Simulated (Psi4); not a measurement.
# CH2S− (SMILES [CH2][S-]): a first try and a second

Wanted: the vertical excitations of CH2S−, TDHF/cc-pVTZ (density fitting, tdscf states 3).

Program for the calculation: Psi4 1.11.

1 further run of the same task is left out (set aside as unsound or not needed).

**1. The structure to begin with**

CH2S− has 4 atoms, charge -1, and is taken as a doublet. As SMILES, `[CH2][S-]`. The coordinates come from a GFN2-xTB relaxation.

Bond lengths: C1–S2 1.701 Å, C1–H3 1.088 Å, C1–H4 1.088 Å. Angles: S2–C1–H3 117.7°, S2–C1–H4 117.7°, H3–C1–H4 115.3°.

**2. First attempt**

Contents of calc.in:

```
memory 1.6 GB

molecule geom {
  -1 2
  C      0.120820    -0.185020     0.041880
  S     -0.351220     1.263980     0.798430
  H     -0.636130    -0.955650    -0.091780
  H      0.866540    -0.123310    -0.748530
  units bohr
  symmetry c1
  no_reorient
  no_com
}

set {
  basis cc-pVTZ
  reference uhf
  scf_type df
  tdscf_states 3
  tdscf_tda false
  maxiter 60
}

energy("td-hf")
```

Started as:

```console
psi4 -n 1 calc.in calc.out
```

calc.out:

```text
[...]
  Running in c1 symmetry.
[...]
  Nuclear repulsion =   81.279347186396237
[...]
  Multiplicity = 2
[...]
  Nalpha       = 13
  Nbeta        = 12
[...]
    Number of basis functions: 92
[...]
   @DF-UHF iter   1:  -432.98786454240690    4.18735e+00   1.40182e-02 ADIIS/DIIS
[...]
   @DF-UHF iter  12:  -433.57827056917557   -8.20731e-08   6.43692e-07 DIIS
[...]
   @S^2 Observed:                7.596093481E-01
[...]
    Orbital Energies [Eh]
    ---------------------
    Alpha Occupied:
       1A    -91.612337     2A    -11.027784     3A     -8.722803
       4A     -6.430010     5A     -6.375719     6A     -6.369851
       7A     -1.079974     8A     -0.776749     9A     -0.633792
      10A     -0.460030    11A     -0.242437    12A      0.019935
      13A      0.085201
    Alpha Virtual:
      14A      0.333721    15A      0.357112    16A      0.457699
      17A      0.515309    18A      0.537348    19A      0.615642
      20A      0.674210    21A      0.715289    22A      0.729603
      23A      0.817600    24A      0.860084    25A      0.943271
[...]
  @DF-UHF Final Energy:  -433.57827056917557
   => Energetics <=
    Nuclear Repulsion Energy =             81.2793471863962367
    One-Electron Energy =                -762.5339461708620092
    Two-Electron Energy =                 247.6763284152902145
    Total Energy =                       -433.5782705691756291
  UHF NO Occupations:
  HONO-2 :   11  A 1.9991611
  HONO-1 :   12  A 1.9966304
[...]
 Multipole Moments:
 ------------------------------------------------------------------------------------
     Multipole            Electronic (a.u.)      Nuclear  (a.u.)        Total (a.u.)
 ------------------------------------------------------------------------------------
 L = 1.  Multiply by 2.5417464519 to convert [e a0] to [Debye]
 Dipole X            :          5.2900834           -4.6641900            0.6258934
 Dipole Y            :        -20.2070357           18.0346000           -2.1724357
 Dipole Z            :        -13.5071722           12.1858500           -1.3213222
 Magnitude           :                                                    2.6186088
[...]
**********                               WARNING                                **********
**********       The names of excited state variables changed between 1.5       **********
[...]
**********                               WARNING                                **********
**********  Length-gauge rotatory strengths are **NOT** gauge-origin invariant  **********
[...]
                                    Excitation Energy         Total Energy        Oscillator Strength             Rotatory Strength
[...]
Excited State    1 (1 A):   0.04248 au   1072.47 nm f = 0.0291
[...]
Excited State    2 (1 A):   0.07639 au   596.45 nm f = 0.0384
[...]
Excited State    3 (1 A):   0.07880 au   578.23 nm f = 0.0005
[...]
**********                               WARNING                                **********
**********       The names of excited state variables changed between 1.5       **********
[...]
```

Wall time 9.9 s (1 thread of AMD EPYC 7R43 (Zen 3), shared host); peak memory 0.29 GiB.

**3. Diagnosis**

It ran to the end. The result can't be trusted all the same.

The fault: the coordinates are read in the wrong unit, so the molecule is scaled by the ratio of bohr to ångström. As the program read them, the closest atoms are 0.58 Å apart, against 1.09 Å in the sound input.

**4. Try two**

Contents of calc.dat:

```
memory 1.6 GB

molecule m {
  -1 2
  C      0.22831671    -0.34963713     0.07914173
  S     -0.66370961     2.38857603     1.50881403
  H     -1.20211148    -1.80591677    -0.17343906
  H      1.63752328    -0.23302213    -1.41451670
  units au
  symmetry c1
  no_reorient
  no_com
}

set basis cc-pVTZ
set reference uhf
set scf_type df
set tdscf_states 3
set tdscf_tda false

result, w = energy('td-scf', return_wfn=True)
```

Started as:

```console
psi4 -n 1 calc.dat calc.out
```

calc.out (excerpt; [...] marks lines left out):

```text
[...]
  Running in c1 symmetry.
[...]
  Nuclear repulsion =   43.011178192369798
[...]
  Multiplicity = 2
[...]
  Nalpha       = 13
  Nbeta        = 12
[...]
    Number of basis functions: 92
[...]
   @DF-UHF iter   1:  -436.46563126967612   -5.95673e-01   3.81756e-03 DIIS/ADIIS
[...]
   @DF-UHF iter  11:  -436.55198502633198   -6.96670e-08   5.34496e-07 DIIS
[...]
   @S^2 Observed:                7.732265842E-01
[...]
  @DF-UHF Final Energy:  -436.55198502633198
   => Energetics <=
    Nuclear Repulsion Energy =             43.0111781923697976
    One-Electron Energy =                -694.1526021638685506
    Two-Electron Energy =                 214.5894389451667621
    Total Energy =                       -436.5519850263319768
  UHF NO Occupations:
  HONO-2 :   11  A 1.9977562
  HONO-1 :   12  A 1.9926817
[...]
 Multipole Moments:
 ------------------------------------------------------------------------------------
     Multipole            Electronic (a.u.)      Nuclear  (a.u.)        Total (a.u.)
 ------------------------------------------------------------------------------------
 L = 1.  Multiply by 2.5417464519 to convert [e a0] to [Debye]
 Dipole X            :          9.2552236           -8.8140417            0.4411819
 Dipole Y            :        -35.9786288           34.0804548           -1.8981740
 Dipole Z            :        -24.4243301           23.0279191           -1.3964110
 Magnitude           :                                                    2.3974298
[...]
**********                               WARNING                                **********
**********       The names of excited state variables changed between 1.5       **********
[...]
**********                               WARNING                                **********
**********  Length-gauge rotatory strengths are **NOT** gauge-origin invariant  **********
[...]
                                    Excitation Energy         Total Energy        Oscillator Strength             Rotatory Strength
[...]
Excited State    1 (1 A):   0.13642 au   333.99 nm f = 0.0001
[...]
Excited State    2 (1 A):   0.15213 au   299.50 nm f = 0.1004
[...]
Excited State    3 (1 A):   0.16304 au   279.46 nm f = 0.0062
[...]
**********                               WARNING                                **********
**********       The names of excited state variables changed between 1.5       **********
[...]
```

It took 9.9 s on 1 thread of AMD EPYC 7R43 (Zen 3), shared host; peak memory 0.28 GiB.

The roots found:

```
excited state  energy (eV)  strength  label
            1        3.712    0.0001    A 1
            2        4.140    0.1004    A 1
            3        4.436    0.0062    A 1
```

**5. Outcome**

Level: TDHF/cc-pVTZ (density fitting, tdscf states 3).

```
                                                  quantity          value
                         ground-state or mean-field energy  -436.55199 Eh
HOMO energy (Hartree–Fock orbitals) (highest over α and β)       -1.29 eV
 LUMO energy (Hartree–Fock orbitals) (lowest over α and β)        9.02 eV
                         ⟨S²⟩ of the reference determinant          0.773
                                  lowest excitation energy        3.71 eV
```

What this shows: The first attempt's energy was +80.919 eV off this one. The brightest of the 3 transitions from the ground state lies at 4.14 eV (299 nm, f = 0.100); the lowest, at 3.71 eV, has f = 0.000. For an anion, states without diffuse functions may be basis-held continuum.
